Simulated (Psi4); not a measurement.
# wB97M-V/def2-SVPD run of CH5AlN− (SMILES C=[N][AlH3-])

Aim: the energy change on altering one bond length of CH5AlN− at wB97M-V/def2-SVPD, from 2 runs. 

Program for the calculation: Psi4 1.11.

2 further runs of the same task are left out: 2 set aside as unsound or not needed.

## (1) The molecule

CH5AlN−: 8 atoms, total charge -1, spin state singlet. SMILES: `C=[N][AlH3-]`. The shape comes from GFN2-xTB, which is rough for such elements, and wasn't checked as a minimum.

Bond lengths: C1–N2 1.233 Å, N2–Al3 1.838 Å, C1–H4 1.113 Å, C1–H5 1.113 Å, Al3–H6 1.618 Å, Al3–H7 1.618 Å, Al3–H8 1.618 Å. Angles: C1–N2–Al3 176.8°, N2–C1–H4 124.2°, N2–C1–H5 123.8°, N2–Al3–H6 107.6°, N2–Al3–H7 110.5°, N2–Al3–H8 107.7°, H4–C1–H5 112.0°, H6–Al3–H7 110.1°, H6–Al3–H8 110.8°, H7–Al3–H8 110.1°.

## (2) The energy at wB97M-V/def2-SVPD

Input file job.in:

```
memory 1.6 GB

molecule system {
  -1 1
  C     -0.801790     0.941220    -1.205740
  N     -0.209220     0.303130    -0.333330
  Al     0.624430    -0.733290     0.935160
  H     -1.404700     0.478220    -2.018860
  H     -0.795360     2.052650    -1.271550
  H      0.009940    -0.330160     2.376980
  H      0.368550    -2.304300     0.642130
  H      2.208160    -0.407470     0.875200
  units angstrom
  symmetry c1
}

set {
  puream               true
  e_convergence        1e-09
  d_convergence        1e-08
  scf_type             pk
  dft_radial_points    99
  dft_spherical_points 590
}

E, wfn = energy('wb97m-v/def2-SVPD', return_wfn=True)
print_variables()
```

On the command line:

```bash
$ psi4 -i job.in -o job.out -n 1
```

job.out:

```text
[...]
  Running in c1 symmetry.
[...]
  Nuclear repulsion =   91.305207594408444
[...]
  Multiplicity = 1
[...]
  Nalpha       = 16
  Nbeta        = 16
[...]
    Number of basis functions: 104
[...]
   @RKS iter   1:  -337.88977927593220   -8.15772e-01   5.85865e-03 DIIS/ADIIS
[...]
   @RKS iter  11:  -338.09359687195820   -6.25278e-12   4.41968e-09 DIIS
[...]
    Orbital Energies [Eh]
    ---------------------
    Doubly Occupied:
       1A    -56.067488     2A    -14.303635     3A    -10.236937
       4A     -4.051914     5A     -2.569618     6A     -2.568209
       7A     -2.567702     8A     -0.815674     9A     -0.530977
      10A     -0.391991    11A     -0.388014    12A     -0.268646
      13A     -0.261253    14A     -0.182456    15A     -0.168977
      16A     -0.117838
[...]
  @RKS Final Energy:  -338.09359687195820
   => Energetics <=
    Nuclear Repulsion Energy =             91.3052075944084436
    One-Electron Energy =                -652.8410529098563302
    Two-Electron Energy =                 247.3415184767279129
    DFT Exchange-Correlation Energy =     -24.0291230014993111
    Empirical Dispersion Energy =           0.0000000000000000
    VV10 Nonlocal Energy =                  0.1298529682611012
    Total Energy =                       -338.0935968719581979
[...]
 Multipole Moments:
 ------------------------------------------------------------------------------------
     Multipole            Electronic (a.u.)      Nuclear  (a.u.)        Total (a.u.)
 ------------------------------------------------------------------------------------
 L = 1.  Multiply by 2.5417464519 to convert [e a0] to [Debye]
 Dipole X            :         -0.3631278           -0.5195339           -0.8826617
 Dipole Y            :          0.5422323            0.5083549            1.0505872
 Dipole Z            :         -0.5937524           -0.7342722           -1.3280246
 Magnitude           :                                                    1.9095745
[...]
```

Wall time 1.8 min (1 thread of AMD EPYC 9R45 (Zen 5), shared host); peak memory 0.84 GiB.

## (3) The distorted shape

Input file ch5aln.inp:

```
memory 1600 mb

molecule {
  -1 1
  C     -0.494537     0.739650    -1.926669
  N      0.098033     0.101560    -1.054259
  Al     0.931683    -0.934860     0.214231
  H     -1.097447     0.276650    -2.739789
  H     -0.488107     1.851080    -1.992479
  H      0.009940    -0.330160     2.376980
  H      0.675803    -2.505870    -0.078799
  H      2.515413    -0.609040     0.154271
  symmetry c1
  no_reorient
  no_com
}

set {
  basis                def2-SVPD
  puream               true
  e_convergence        1e-09
  d_convergence        1e-08
  scf_type             pk
  dft_radial_points    99
  dft_spherical_points 590
}

e, wfn = energy("wb97m-v", return_wfn=True)
```

On the command line:

```bash
$ psi4 ch5aln.inp ch5aln.out -n 1
```

ch5aln.out:

```text
[...]
  Running in c1 symmetry.
[...]
  Nuclear repulsion =   89.420069326532925
[...]
  Multiplicity = 1
[...]
  Nalpha       = 16
  Nbeta        = 16
[...]
    Number of basis functions: 104
[...]
   @RKS iter   1:  -337.84882893571228   -8.90241e-01   5.78665e-03 DIIS/ADIIS
[...]
   @RKS iter  12:  -338.04651300525580   -3.53566e-11   7.23554e-09 DIIS
[...]
    Orbital Energies [Eh]
    ---------------------
    Doubly Occupied:
       1A    -56.123892     2A    -14.322031     3A    -10.254189
       4A     -4.103841     5A     -2.622032     6A     -2.620366
       7A     -2.618796     8A     -0.832948     9A     -0.546882
      10A     -0.409232    11A     -0.403096    12A     -0.285280
      13A     -0.268775    14A     -0.202827    15A     -0.144735
      16A     -0.121364
[...]
  @RKS Final Energy:  -338.04651300525580
   => Energetics <=
    Nuclear Repulsion Energy =             89.4200693265329249
    One-Electron Energy =                -648.2360371681465949
    Two-Electron Energy =                 244.6001111828581145
    DFT Exchange-Correlation Energy =     -23.9607949629556813
    Empirical Dispersion Energy =           0.0000000000000000
    VV10 Nonlocal Energy =                  0.1301386164554616
    Total Energy =                       -338.0465130052558038
[...]
 Multipole Moments:
 ------------------------------------------------------------------------------------
     Multipole            Electronic (a.u.)      Nuclear  (a.u.)        Total (a.u.)
 ------------------------------------------------------------------------------------
 L = 1.  Multiply by 2.5417464519 to convert [e a0] to [Debye]
 Dipole X            :        -22.8322856           21.6307312           -1.2015544
 Dipole Y            :         17.0480491          -15.7257339            1.3223152
 Dipole Z            :         33.4594662          -34.8364208           -1.3769546
 Magnitude           :                                                    2.2557160
[...]
```

Run time: 1.9 min. Hardware: 1 thread of AMD EPYC 9R45 (Zen 5), shared host; peak memory 0.82 GiB.

## (4) Results

Level: wB97M-V/def2-SVPD.

| quantity | value |
| --- | --- |
| first shape: total energy | -338.09360 Eh |
| first shape: HOMO energy | -3.21 eV |
| first shape: LUMO energy | 4.68 eV |
| first shape: HOMO–LUMO gap (to an unbound level, set by the basis) | 7.88 eV |
| distorted shape: total energy | -338.04651 Eh |
| distorted shape: HOMO energy | -3.30 eV |
| distorted shape: LUMO energy | 4.74 eV |
| distorted shape: HOMO–LUMO gap (to an unbound level, set by the basis) | 8.05 eV |
| energy change with the Al3–H6 bond stretched from 1.618 to 2.427 Å | 1.281 eV |

**Reading.** With the Al3–H6 bond stretched from 1.618 to 2.427 Å the energy rises by 1.28 eV (124 kJ/mol). The first shape isn't relaxed at this level, so the change isn't measured from a minimum.
